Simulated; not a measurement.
Ideal-gas functions of `[SiH3][AlH][SH]` at 400 K and 1 bar, from a frequency run at PBE0-D4/def2-TZVP.

Molar mass 92.18 g/mol, point group Cs (symmetry number 1), electronic degeneracy 1, moments of inertia 39.818, 263.876, 297.885 u Å². Harmonic wavenumbers (cm⁻¹, unscaled): 43, 102, 261, 360, 403, 434, 488, 505, 603, 676, 860, 935, 937, 1924, 2198, 2205, 2216, 2710.

Use S(trans) = R[1.5 ln M + 2.5 ln T − 1.1517]; rotational temperatures θ = 24.2544 K / I; S(rot) = R[ln(√π/σ · √(T³/θAθBθC)) + 1.5]; for each mode x = 1.438777 ν̃/T, S = R[x/(eˣ − 1) − ln(1 − e⁻ˣ)] and H = RT x/(eˣ − 1); 1 cm⁻¹ = 0.0119627 kJ/mol; R = 8.31446 J/(mol·K).

Question: By hand: the entropy, in J/(mol·K).

Answer: Translation 171.4. Rotation: θ = 0.6091, 0.0919, 0.0814 K, giving 114.4. Vibration, mode by mode: 23.84, 16.70, 9.14, 6.72, 5.92, 5.41, 4.63, 4.41, 3.34, 2.71, 1.61, 1.30, 1.29, 0.07, 0.03, 0.03, 0.03, 0.01, in all 87.2. Electronic 0.0. Sum 373.0 J/(mol·K).

Question: By hand: H − E and G − E in kJ/mol, counted from the electronic energy.

Answer: Zero-point energy ½ × 17860 × 0.0119627 = 106.8; thermal vibration 17.8; translation, rotation and pV give 4 RT = 13.3. H − E = 137.9 kJ/mol, and G − E = 137.9 − 400 × 373.0/1000 = -11.3 kJ/mol.

Vibration gives 23 % of the entropy, 40.5 J/(mol·K) of it from the modes under 150 cm⁻¹: soft modes count most, and the harmonic formula is weakest for them. The sum counts one conformer and one mirror image; others add a mixing term.

Wall-clock times of runs on this molecule (8 atoms): PBE0-D4/def2-TZVP relaxation, 15 s; PBE0-D4/def2-TZVP vibrational analysis, 68 s. They ran on 2 threads of Arm Neoverse V2. The hosts were shared, and the program was a development build.
